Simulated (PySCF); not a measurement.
# CH4N2S (thiourea): levels of theory compared

Wanted: a comparison of 6 runs (PBE/def2-SVPD, PBE0/def2-SVPD, SVWN5/def2-SVPD, TPSS/def2-SVPD, r2SCAN/def2-SVPD, revPBE/def2-SVPD) of CH4N2S (thiourea). 

Program for the calculation: PySCF 2.14.0.

## Step 1: Starting point

CH4N2S has 8 atoms, charge 0, and is taken as a singlet. As SMILES, `NC(N)=S`. The shape is that of a PBE0-D4/def2-TZVP optimisation. This is one conformer, not always the lowest.

Bond lengths: N1–C2 1.355 Å, C2–N3 1.355 Å, C2–S4 1.656 Å, N1–H5 1.005 Å, N1–H6 1.007 Å, N3–H7 1.005 Å, N3–H8 1.007 Å. Angles: N1–C2–N3 114.9°, N1–C2–S4 122.5°, N3–C2–S4 122.5°, C2–N1–H5 115.6°, C2–N1–H6 120.3°, C2–N3–H7 115.6°, C2–N3–H8 120.3°, H5–N1–H6 117.1°, H7–N3–H8 117.1°.

## Step 2: A single-point energy at PBE/def2-SVPD (run 1)

File input.xyz:

```xyz
8
CH4N2S
N      0.139170     1.124690    -0.314810
C     -0.211140    -0.183550    -0.349750
N      0.125480    -0.894630     0.753200
S     -0.991870    -0.862260    -1.643000
H     -0.222080     1.691000    -1.061710
H      0.309600     1.581210     0.566090
H     -0.004930    -1.888350     0.685650
H      0.855790    -0.568120     1.364330
```

File calc.py:

```python
from pyscf import gto, dft

mol = gto.Mole()
mol.atom = 'input.xyz'
mol.charge = 0
mol.basis = 'def2-svpd'
mol.verbose = 3
mol.max_memory = 1860
mol.build()

mf = dft.RKS(mol)
mf.xc = 'pbe'
mf.conv_tol = 1e-10
mf.grids.level = 5
mf.kernel()
if not mf.converged:
    mf = mf.newton().run(mf.mo_coeff, mf.mo_occ)

e_final = mf.e_tot
print('E = %.10f Eh' % e_final)
```

On the command line:

```
OMP_NUM_THREADS=1 python calc.py
```

Output:

```text
converged SCF energy = -547.665516373646
E = -547.6655163736 Eh
```

Run time: 27 s. Hardware: 1 thread of Intel Xeon at 2.70GHz, shared host; peak memory 0.65 GiB.

## Step 3: The energy at PBE0/def2-SVPD (run 2)

File job.py:

```python
# NC(N)=S
from pyscf import gto, dft

system = gto.Mole()
system.atom = '''
N      0.262993     2.125356    -0.594905
C     -0.398997    -0.346859    -0.660932
N      0.237123    -1.690606     1.423342
S     -1.874363    -1.629435    -3.104820
H     -0.419670     3.195527    -2.006341
H      0.585059     2.988054     1.069755
H     -0.009316    -3.568464     1.295691
H      1.617209    -1.073591     2.578210
'''
system.max_memory = 1860
system.basis = 'def2-svpd'
system.unit = 'bohr'
system.charge = 0
system.verbose = 4
system.build()

ks = dft.RKS(system)
ks.xc = 'pbe0'
ks.grids.level = 5
ks.conv_tol = 1e-10
ks.kernel()
if not ks.converged:
    ks = ks.newton().run(ks.mo_coeff, ks.mo_occ)

energy = ks.e_tot
print('E = %.10f Eh' % energy)
```

On the command line:

```
OMP_NUM_THREADS=1 python job.py
```

Output:

```text
PySCF version 2.14.0

[... 75 lines left out ...]
converged SCF energy = -547.7029952697
E = -547.7029952697 Eh
```

Run time: 27 s. Hardware: 1 thread of Intel Xeon at 2.70GHz, shared host; peak memory 0.65 GiB.

Runs 3 to 5 aren't shown in full; the table further down has their settings and results.

## Step 4: A single-point energy at revPBE/def2-SVPD (run 6)

File run.py:

```python
from pyscf import gto, dft

mol = gto.Mole()
mol.atom = '''
N      0.262993     2.125356    -0.594905
C     -0.398997    -0.346859    -0.660932
N      0.237123    -1.690606     1.423342
S     -1.874363    -1.629435    -3.104820
H     -0.419670     3.195527    -2.006341
H      0.585059     2.988054     1.069755
H     -0.009316    -3.568464     1.295691
H      1.617209    -1.073591     2.578210
'''
mol.verbose = 3
mol.spin = 0
mol.charge = 0
mol.max_memory = 1860
mol.basis = 'def2-svpd'
mol.unit = 'bohr'
mol.build()

myscf = dft.RKS(mol, xc='revpbe')
myscf.grids.level = 5
myscf.conv_tol = 1e-10
myscf.kernel()
if not myscf.converged:
    myscf = myscf.newton().run(myscf.mo_coeff, myscf.mo_occ)

e_tot = myscf.e_tot
print('E = %.10f Eh' % e_tot)
```

On the command line:

```
OMP_NUM_THREADS=1 python run.py
```

Output:

```text
converged SCF energy = -547.899205010792
E = -547.8992050108 Eh
```

Run time: 29 s. Hardware: 1 thread of Intel Xeon at 2.70GHz, shared host; peak memory 0.65 GiB.

## Step 5: The series

```csv
run,level,energy (Eh),dipole moment (D),HOMO energy (eV),LUMO energy (eV),wall time
1,PBE/def2-SVPD,-547.665516,4.99,-4.95,-1.27,27 s
2,PBE0/def2-SVPD,-547.702995,5.11,-6.14,-0.38,27 s
3,SVWN5/def2-SVPD,-545.404119,4.97,-5.07,-1.44,18 s
4,TPSS/def2-SVPD,-548.053829,5.09,-5.03,-1.15,51 s
5,r2SCAN/def2-SVPD,-547.900509,5.12,-5.17,-1.02,47 s
6,revPBE/def2-SVPD,-547.899205,5.02,-4.90,-1.21,29 s
```

## Step 6: What came out

| quantity | value |
| --- | --- |
| run 6: total energy | -547.89921 Eh |
| run 6: dipole moment | 5.02 D |
| run 6: HOMO energy | -4.90 eV |
| run 6: LUMO energy | -1.21 eV |
| run 6: HOMO–LUMO gap | 3.70 eV |

What this shows: The dipole moment (its size) runs from 4.97 D (SVWN5/def2-SVPD) to 5.12 D (r2SCAN/def2-SVPD). The HOMO–LUMO gap runs from 3.63 eV (SVWN5/def2-SVPD) to 5.76 eV (PBE0/def2-SVPD). Totals of different functionals can't be ranked against each other. All runs together took 3.3 min, the longest 51 s.
